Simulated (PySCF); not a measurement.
Isomers of C4H8O, one GFN2-xTB conformer each. Single-point energies are computed at PBE0/pcSseg-1 (PySCF, gas phase, no added dispersion term), electronic only.

```json
{"SMILES": "CCC(C)=O", "GFN2-xTB relative energy (kJ/mol)": "0.0"}
{"SMILES": "C=COCC", "GFN2-xTB relative energy (kJ/mol)": "63.1"}
```

Conformers: `[CH3:1][CH2:2][C:3]([CH3:4])=[O:5]` with C1–C2–C3–C4 169°; `[CH2:1]=[CH:2][O:3][CH2:4][CH3:5]` with C1–C2–O3–C4 0°, C2–O3–C4–C5 180°.

What does PBE0/pcSseg-1 give for the same structures?

| SMILES | PBE0/pcSseg-1 E (Eh) | PBE0/pcSseg-1 (kJ/mol) | GFN2-xTB (kJ/mol) | point group |
| --- | --- | --- | --- | --- |
| CCC(C)=O | -232.16755 | 0.0 | 0.0 | C1 |
| C=COCC | -232.12895 | 101.3 | 63.1 | Cs |

Both levels put the same isomer lowest. As drawn, the lower has a C=O bond, which the higher lacks; the higher has a C=C bond outside aromatic rings, which the lower lacks.

Which frontier levels, dipoles and rotational constants go with these structures?

```csv
SMILES,"HOMO (eV, PBE0/pcSseg-1)",LUMO (eV),dipole (D),"A, B, C (MHz)"
CCC(C)=O,-7.21,-0.24,2.85,"9426, 3672, 2791"
C=COCC,-6.70,1.07,1.02,"16875, 2790, 2468"
```

Cost: of two timed runs behind this (PBE0/pcSseg-1 NMR shielding; inputs of 13 atoms), the shorter took 7.1 s of wall time and the longer 7.7 s, on one thread (processor not recorded).
